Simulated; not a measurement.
Run this with the program, Python API and show what comes out.

`chf3o_disp.py`
```python
"""Dispersion corrections for CHF3O."""

import dft as az

BASIS_SET = "def2-SVP"

GEOMETRY = """
O    -0.27263    0.23664    1.01924
C     0.12340   -0.21325   -0.15557
F    -0.87841   -0.29836   -1.05118
F     0.65083   -1.41766   -0.03477
F     1.04634    0.57574   -0.73732
H    -0.66953    1.11688    0.95960
"""

chf3o = az.Crystal.molecule()
for line in GEOMETRY.strip().splitlines():
    symbol, *xyz = line.split()
    chf3o = chf3o.atom(symbol, [float(v) for v in xyz])

base = chf3o.calculation().basis(gaussian=BASIS_SET)
for name in ["r2scan", "pbe"]:
    for correction in ("d3bj", "d4"):
        summary = base.functional(name, dispersion=correction).run().report
        print(f"{name:8s} {correction:5s} total {summary['free_energy_ev']:.5f} eV, of which dispersion {1000 * summary['dispersion']['energy']['ev']:.2f} meV")
```

`python chf3o_disp.py` gives:
```text
DeckWarning: the engine holds no damping parameters fitted to this dispersion correction and functional, so the run takes those fitted to r2scan beside the three-body term, which d3bj leaves out (hamiltonian.dispersion, under Limitations)
r2scan   d3bj  total -11237.78327 eV, of which dispersion -16.42 meV
r2scan   d4    total -11237.78459 eV, of which dispersion -17.75 meV
pbe      d3bj  total -11231.88238 eV, of which dispersion -66.46 meV
pbe      d4    total -11231.89109 eV, of which dispersion -75.17 meV
```
(Warnings from the package without file and line.)

Total energies depend on the basis set; only differences at equal settings carry meaning. The geometry is a force-field or estimated start, not a minimum of this method, and the basis set is short of its limit. D4 holds the three-body term, and d3bj doesn't. A dispersion term here runs with damping parameters fitted for another variant or functional. Run time: 12 s on 1 thread of AMD EPYC 7R43 64-Core Processor (Zen 3), with other jobs on the host, peak memory 0.18 GiB.

(Lines on the test bed's own set-up are left out of the output.)
